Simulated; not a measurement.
**Appearance energy of a fragment ion: C5H8 → [C3H7]+ + C2H + e⁻**

Species: C5H8 (3-methylbut-1-yne) `C#CC(C)C`, singlet; [C3H7]+ `C[CH+]C`, singlet; C2H `[C]#C`, doublet. 

Shapes, held fixed at every level: PBE0-D4/def2-TZVP. Programs: an electronic-structure code. Electronic energies: no zero-point or thermal term.

```csv
level,kind,ΔE (eV),core time (sum over the molecules)
HF/def2-TZVPP,Hartree–Fock,+10.92,–
SPW92/def2-TZVPP,LDA,+13.40,8.9 s
r2SCAN-D4/def2-TZVPP,meta-GGA,+12.66,29 s
B3LYP-D4/def2-TZVPP,global hybrid,+12.85,26 s
BHLYP-D4/def2-TZVPP,global hybrid,+12.75,17 s
r2SCAN0-D4/def2-TZVPP,global hybrid,+12.76,28 s
B2PLYP/def2-TZVPP,double hybrid,+12.80,32 s
```

B2PLYP/def2-TZVPP gives ΔE = +12.80 eV; the levels span +10.92 to +13.40. The median of the levels is +12.76. No measured value is set beside it here. Spin contamination: C2H (⟨S²⟩ up to 1.11). Open shells run unrestricted unless RO is named. The onset seen in experiment also holds zero-point changes and kinetic shifts. Core time is wall time times threads, on shared x86 and Arm servers, and rough.

Timing: 24 timed runs behind this (inputs of 3 to 13 atoms) took 0.75 s to 3 min of wall time each (median 2.8 s), on 2 to 4 threads of Arm Neoverse V1 (where recorded). Some hosts were shared, so the times are rough. The program was a development build.
